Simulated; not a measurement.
## Ligand exchange: BH(CH3)2 + C4H11N → BH(CH3)(NH2) + C5H12

Species: BH(CH3)2, singlet; C4H11N (butylamine) `CCCCN`, singlet; BH(CH3)(NH2), singlet; C5H12 `CCCCC`, singlet. The partners trade CH3 for NH2: B–CH3 and C–NH2 bonds give way to B–NH2 and C–CH3.

Shapes, held fixed at every level: PBE0-D4/def2-TZVP. Flexible molecules stand in one conformer, not always the lowest. Programs: an electronic-structure code. Electronic energies: no zero-point or thermal term.

| level | kind | ΔE (kJ/mol) | less CCSD(T)/CBS estimate |
| --- | --- | --- | --- |
| HF/def2-TZVPP | Hartree–Fock | -163.9 | +3.2 |
| r2SCAN-D4/def2-TZVPP | meta-GGA | -165.7 | +1.4 |
| B3LYP-D4/def2-TZVPP | global hybrid | -166.4 | +0.7 |
| PBE0-D4/def2-TZVPP | global hybrid | -164.6 | +2.5 |
| wB97X-V/def2-TZVPP | range-separated hybrid | -162.6 | +4.5 |
| MP2/def2-TZVPP | perturbation theory | -170.6 | -3.5 |
| CCSD(T)/def2-TZVPP | coupled cluster or CI | -167.5 | -0.4 |
| CCSD(T)/CBS estimate | coupled cluster or CI | -167.1 | 0.0 |

The highest level, CCSD(T)/CBS estimate, gives ΔE = -167.1 kJ/mol; the levels span -170.6 to -162.6. The column of differences is taken from that level and isn't an error. No measured value is set beside it here. The CBS estimate extrapolates MP2 from def2-TZVPP and def2-QZVPP and adds CCSD(T) − MP2 in the triple-zeta set, cores frozen.

Timing: 22 of the runs behind this (inputs of 9 to 17 atoms) needed 1.8 s to 4.1 min of wall time each (median 5.5 s), on 2 to 4 threads of AMD EPYC 7R13 or Intel Xeon 6975P-C (where recorded), plus one NVIDIA H100 GPU for 5 of the runs. Some hosts and some GPUs were shared, and the program was a development build.
